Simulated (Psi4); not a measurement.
# C2H2N2S (1,3,4-Thiadiazole) at 6 levels

Wanted: a comparison of 6 runs (BLYP/def2-SVP, M06-L/def2-SVP, PBE/def2-SVP, TPSS/def2-SVP, TPSSh/def2-SVP, revPBE/def2-SVP) of C2H2N2S (1,3,4-Thiadiazole). 

The calculation is run with Psi4 1.11.

1 further run of the same task is left out (set aside as unsound or not needed).

**1. The structure to begin with**

C2H2N2S has 7 atoms, charge 0, and is taken as a singlet. As SMILES, `c1nncs1`. The C4–H7 distance was set to 1.405 Å, away from the relaxed value.

Bond lengths: C1–N2 1.295 Å, N2–N3 1.351 Å, N3–C4 1.295 Å, C1–S5 1.712 Å, C4–S5 1.712 Å, C1–H6 1.081 Å. Angles: C1–N2–N3 112.6°, N2–C1–S5 114.2°, N2–N3–C4 112.6°, N3–C4–S5 114.2°, C1–S5–C4 86.4°, N2–C1–H6 123.1°, S5–C1–H6 122.6°. A long bond or contact: C4–H7 1.405 Å.

**2. A single-point energy at BLYP/def2-SVP (run 1)**

Contents of c2h2n2s.xyz:

```xyz
7
C2H2N2S
C     -0.638865     0.834259     1.059243
N     -1.450505     0.029159     0.451113
N     -0.834385    -0.707771    -0.499567
C      0.430205    -0.444411    -0.590347
S      0.978795     0.752269     0.504373
H     -0.951005     1.502219     1.849543
H      1.283780    -1.082350    -1.506180
```

Contents of job.py:

```python
import psi4

psi4.set_memory(2200000000)
psi4.set_num_threads(1)
psi4.set_output_file('run.log', False)

with open('c2h2n2s.xyz') as f:
    atoms = ''.join(f.readlines()[2:])
m = psi4.geometry('0 1\n' + atoms + 'symmetry c1')

psi4.set_options({
    'basis': 'def2-SVP',
    'reference': 'rks',
    'puream': True,
    'e_convergence': 1e-09,
    'd_convergence': 1e-08,
    'scf_type': 'pk',
    'dft_radial_points': 99,
    'dft_spherical_points': 590,
})

E, wfn = psi4.energy('blyp', return_wfn=True)
psi4.oeprop(wfn, 'WIBERG_LOWDIN_INDICES', 'QUADRUPOLE', 'MAYER_INDICES', title='BLYP')
print(f'total energy {E:.8f} hartree = {E * 27.211386:.5f} eV')
```

The run is started by

```sh
$ python job.py
```

run.log:

```text
[...]
  Running in c1 symmetry.
[...]
  Nuclear repulsion =  207.061460813490470
[...]
  Multiplicity = 1
[...]
  Nalpha       = 22
  Nbeta        = 22
[...]
    Number of basis functions: 84
[...]
   @RKS iter   1:  -584.27219308981898    4.09569e-01   1.04111e-02 ADIIS/DIIS
[...]
   @RKS iter  14:  -584.71534947118596   -2.04636e-12   3.86768e-09 DIIS
[...]
    Orbital Energies [Eh]
    ---------------------
    Doubly Occupied:
       1A    -88.152342     2A    -14.050517     3A    -14.049522
       4A    -10.006832     5A     -9.989017     6A     -7.731421
       7A     -5.765829     8A     -5.762135     9A     -5.759612
      10A     -0.949079    11A     -0.748227    12A     -0.740564
      13A     -0.561635    14A     -0.522591    15A     -0.447060
      16A     -0.400184    17A     -0.384690    18A     -0.360458
      19A     -0.273081    20A     -0.264593    21A     -0.259443
      22A     -0.214807
[...]
  @RKS Final Energy:  -584.71534947118596
   => Energetics <=
    Nuclear Repulsion Energy =            207.0614608134904699
    One-Electron Energy =               -1212.3185668896985590
    Two-Electron Energy =                 471.4796432856834372
    DFT Exchange-Correlation Energy =     -50.9378866806613360
    Empirical Dispersion Energy =           0.0000000000000000
    VV10 Nonlocal Energy =                  0.0000000000000000
    Total Energy =                       -584.7153494711859594
[...]
 Multipole Moments:
 ------------------------------------------------------------------------------------
     Multipole            Electronic (a.u.)      Nuclear  (a.u.)        Total (a.u.)
 ------------------------------------------------------------------------------------
 L = 1.  Multiply by 2.5417464519 to convert [e a0] to [Debye]
 Dipole X            :          0.6319522            0.4076924            1.0396446
 Dipole Y            :          0.5759112           -0.0177040            0.5582073
 Dipole Z            :          0.4201939           -0.1368104            0.2833835
 Magnitude           :                                                    1.2135743
 L = 2.  Multiply by 1.3450342976 to convert [e a0^2] to [Debye ang]
 Quadrupole XX       :       -175.0928896          146.4387260          -28.6541636
 Quadrupole XY       :        -33.6932929           31.2171862           -2.4761067
[...]
```

Standard output:

```text
total energy -584.71534947 hartree = -15910.91507 eV
```

It took 12 s on 1 thread of Intel Xeon Platinum 8375C at 2.90GHz (Ice Lake), shared host; peak memory 1.1 GiB.

**3. A single-point energy at M06-L/def2-SVP (run 2)**

c2h2n2s.xyz is that of step 2.

Contents of c2h2n2s_ase.py:

```python
import numpy as np
from ase.calculators.psi4 import Psi4
from ase.io import read

a = read('c2h2n2s.xyz')
calc = Psi4(atoms=a, method='m06-l', basis='def2-SVP', memory='2200MB', num_threads=1, charge=0, multiplicity=1, label='calc')
calc.psi4.set_options({'puream': True, 'e_convergence': 1e-09, 'd_convergence': 1e-08, 'scf_type': 'pk', 'dft_radial_points': 99, 'dft_spherical_points': 590})
a.calc = calc

print(f'energy: {a.get_potential_energy():.6f} eV')
```

The run is started by

```sh
$ python c2h2n2s_ase.py
```

calc.dat:

```text
[...]
  Running in c1 symmetry.
[...]
  Nuclear repulsion =  207.061460813490470
[...]
  Multiplicity = 1
[...]
  Nalpha       = 22
  Nbeta        = 22
[...]
    Number of basis functions: 84
[...]
   @RKS iter   1:  -584.44567445560961    2.17661e-01   8.51261e-03 DIIS/ADIIS
[...]
   @RKS iter  14:  -584.74575846952575   -2.27374e-13   4.77662e-09 DIIS
[...]
    Orbital Energies [Eh]
    ---------------------
    Doubly Occupied:
       1A    -88.562839     2A    -14.224039     3A    -14.222552
       4A    -10.154446     5A    -10.134476     6A     -7.960607
       7A     -5.873382     8A     -5.869801     9A     -5.866377
      10A     -1.010687    11A     -0.795060    12A     -0.791570
      13A     -0.594246    14A     -0.555974    15A     -0.473718
      16A     -0.428438    17A     -0.409337    18A     -0.380332
      19A     -0.296988    20A     -0.287656    21A     -0.280039
      22A     -0.240829
[...]
  @RKS Final Energy:  -584.74575846952575
   => Energetics <=
    Nuclear Repulsion Energy =            207.0614608134904699
    One-Electron Energy =               -1212.1341469469634831
    Two-Electron Energy =                 471.2960345835246017
    DFT Exchange-Correlation Energy =     -50.9691069195773423
    Empirical Dispersion Energy =           0.0000000000000000
    VV10 Nonlocal Energy =                  0.0000000000000000
    Total Energy =                       -584.7457584695257538
[...]
 Multipole Moments:
 ------------------------------------------------------------------------------------
     Multipole            Electronic (a.u.)      Nuclear  (a.u.)        Total (a.u.)
 ------------------------------------------------------------------------------------
 L = 1.  Multiply by 2.5417464519 to convert [e a0] to [Debye]
 Dipole X            :          0.6379823            0.4076924            1.0456747
 Dipole Y            :          0.5592534           -0.0177040            0.5415494
 Dipole Z            :          0.4009889           -0.1368104            0.2641785
 Magnitude           :                                                    1.2068561
[...]
```

The script printed:

```text
energy: -15911.742560 eV
```

It took 38 s on 1 thread of Intel Xeon Platinum 8375C at 2.90GHz (Ice Lake), shared host; peak memory 1.3 GiB.

Runs 3 to 5 aren't shown in full; the table further down has their settings and results.

**4. Energy and gradient at revPBE/def2-SVP (run 6)**

Contents of c2h2n2s.py:

```python
import psi4

psi4.set_memory('2200 MB')
psi4.set_num_threads(1)
psi4.set_output_file('psi4.out', False)

geom = psi4.geometry("""
C
N 1 1.294901
N 2 1.351467 1 112.55919
C 3 1.294908 2 112.55878 1 -0.00096
S 4 1.712135 3 114.21976 2 0.00285
H 1 1.080822 2 123.13586 3 -179.99946
H 4 1.4051 3 123.13515 2 -179.99981
units angstrom
symmetry c1
no_reorient
no_com
""")

psi4.set_options({
    'puream': True,
    'e_convergence': 1e-09,
    'd_convergence': 1e-08,
    'scf_type': 'pk',
    'dft_radial_points': 99,
    'dft_spherical_points': 590,
})

e_tot, wfn = psi4.gradient('revpbe/def2-SVP', return_wfn=True)
psi4.oeprop(wfn, 'WIBERG_LOWDIN_INDICES', 'MAYER_INDICES', 'LOWDIN_CHARGES')
print('gradient / Eh bohr^-1')
print(e_tot.np.round(6))
print(f'energy = {wfn.energy():.10f} Eh')
```

The run is started by

```sh
$ python c2h2n2s.py
```

psi4.out:

```text
[...]
  Running in c1 symmetry.
[...]
  Nuclear repulsion =  207.061454626783927
[...]
  Multiplicity = 1
[...]
  Nalpha       = 22
  Nbeta        = 22
[...]
    Number of basis functions: 84
[...]
   @RKS iter   1:  -584.27714677515689    3.62656e-01   9.61493e-03 DIIS/ADIIS
[...]
   @RKS iter  14:  -584.65773589876380   -6.82121e-13   3.13704e-09 DIIS
[...]
  @RKS Final Energy:  -584.65773589876380
   => Energetics <=
    Nuclear Repulsion Energy =            207.0614546267839273
    One-Electron Energy =               -1212.1745888880636812
    Two-Electron Energy =                 471.3191716493594186
    DFT Exchange-Correlation Energy =     -50.8637732868434043
    Empirical Dispersion Energy =           0.0000000000000000
    VV10 Nonlocal Energy =                  0.0000000000000000
    Total Energy =                       -584.6577358987638036
[...]
 Multipole Moments:
 ------------------------------------------------------------------------------------
     Multipole            Electronic (a.u.)      Nuclear  (a.u.)        Total (a.u.)
 ------------------------------------------------------------------------------------
 L = 1.  Multiply by 2.5417464519 to convert [e a0] to [Debye]
 Dipole X            :          0.0000483           -0.0000377            0.0000107
 Dipole Y            :         -0.0457892           -0.3908220           -0.4366112
 Dipole Z            :         -0.9246552           -0.1802827           -1.1049379
 Magnitude           :                                                    1.1880728
[...]
  -Total Gradient:
     Atom            X                  Y                   Z
    ------   -----------------  -----------------  -----------------
       1       -0.000003504872    -0.007214409087     0.010384816802
       2        0.000000799988    -0.012107201335    -0.021311568682
       3        0.000003896666     0.002103546577    -0.023069344670
       4       -0.000004014945     0.101283520586    -0.022415805519
       5        0.000003622680     0.014865745317     0.028928817814
       6       -0.000000021552    -0.011075599074     0.008053848886
       7       -0.000000775528    -0.087856533216     0.019422018144
[...]
```

Standard output:

```text
gradient / Eh bohr^-1
[[-4.00000e-06 -7.21400e-03  1.03850e-02]
 [ 1.00000e-06 -1.21070e-02 -2.13120e-02]
 [ 4.00000e-06  2.10400e-03 -2.30690e-02]
 [-4.00000e-06  1.01284e-01 -2.24160e-02]
 [ 4.00000e-06  1.48660e-02  2.89290e-02]
 [-0.00000e+00 -1.10760e-02  8.05400e-03]
 [-1.00000e-06 -8.78570e-02  1.94220e-02]]
energy = -584.6577358988 Eh
```

Wall time 19 s (1 thread of Intel Xeon Platinum 8375C at 2.90GHz (Ice Lake), shared host); peak memory 1.1 GiB.

**5. Overview of the runs**

```csv
run,level,task,energy (Eh),dipole moment (D),HOMO energy (eV),LUMO energy (eV),wall time
1,BLYP/def2-SVP,energy,-584.715349,3.08,-5.85,-1.85,12 s
2,M06-L/def2-SVP,energy,-584.745758,3.07,-6.55,-2.02,38 s
3,PBE/def2-SVP,gradient,-584.390791,3.05,-6.05,-2.06,19 s
4,TPSS/def2-SVP,gradient,-584.829633,3.04,-6.25,-1.98,50 s
5,TPSSh/def2-SVP,gradient,-584.795974,3.14,-6.88,-1.62,50 s
6,revPBE/def2-SVP,gradient,-584.657736,3.02,-6.04,-2.01,19 s
```

**6. Results**

| quantity | value |
| --- | --- |
| run 6: total energy | -584.65774 Eh |
| run 6: dipole moment | 3.02 D |
| run 6: HOMO energy | -6.04 eV |
| run 6: LUMO energy | -2.01 eV |
| run 6: HOMO–LUMO gap | 4.03 eV |
| run 6: largest force on an atom | 5.334 eV/Å |

**Reading.** The dipole moment (its size) runs from 3.02 D (revPBE/def2-SVP) to 3.14 D (TPSSh/def2-SVP). The HOMO–LUMO gap runs from 3.99 eV (PBE/def2-SVP) to 5.26 eV (TPSSh/def2-SVP). Totals of different functionals can't be ranked against each other. All runs together took 3.1 min, the longest 50 s.
